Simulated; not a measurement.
The input, for the program:

```yaml
crystal:
  periodic: [false, false, false]
  atoms:
    - {symbol: N, position_ang: [0.000000, 0.000000, 0.000000]}
    - {symbol: H, position_ang: [0.590343, 0.592302, 0.590214]}
    - {symbol: H, position_ang: [-0.592921, -0.588246, 0.591684]}
    - {symbol: H, position_ang: [-0.588983, 0.589598, -0.594267]}
    - {symbol: H, position_ang: [0.591561, -0.593654, -0.587631]}
basis:
  gaussian: {orbitals: 6-31G}
total_charge: 1
magnetization: {spin_polarized: false, initial_magnetization: 8}
hamiltonian: {xc: {name: PBE}}
correlation: {method: ccsd, electrons: all}
```

```sh
$ dft run in.yaml --threads 1 --pin off --events-out ev --progress --plain --max-ram 2176MiB
```

Q: What does the program do with this input?

A: Converged. The settings were drawn as a stress test.
```
260 factors; integrals over basis functions are off by at most 2.3e-4 eV
mean field evaluation 1: about -1456.6493 eV, gradient 3.8e1 eV
mean field evaluation 2: about -1456.6307 eV, gradient 3.8e1 eV
mean field evaluation 4: about -1471.5718 eV, gradient 1.0e1 eV
mean field evaluation 8: about -1472.8527 eV, gradient 1.6e-1 eV
mean field evaluation 16: about -1472.8530 eV, gradient 3.2e-5 eV
mean field -1472.85298233 eV, -54.1263487650 hartree, gradient 1.5e-6 eV, S^2 20.000000; 0 other end points of the search recorded, 0 dependent functions left out
reference -1470.57346782 eV, -54.0425781521 hartree; 9, 1 occupied and 8, 16 virtual orbitals, 260 factors
second order -0.28411375 eV of doubles, -0.10227525 eV of singles
cycle   1  -0.42550146 eV  change   -4.0e-2 eV  update   1.3e-2
cycle   2  -0.43748045 eV  change   -1.2e-2 eV  update   3.6e-3
cycle   3  -0.43742376 eV  change    5.7e-5 eV  update   3.1e-4
cycle   4  -0.43748920 eV  change   -6.5e-5 eV  update   6.9e-5
cycle   5  -0.43748203 eV  change    7.2e-6 eV  update   7.9e-6
Total energy: -1471.01094986 eV, -54.0586553202 hartree
```

Run time: the CCSD/6-31G run behind this (5 atoms in its input) took 0.36 s (wall time) on one thread of Intel Xeon 6975P-C. The host was shared with other jobs. The program was a development build.
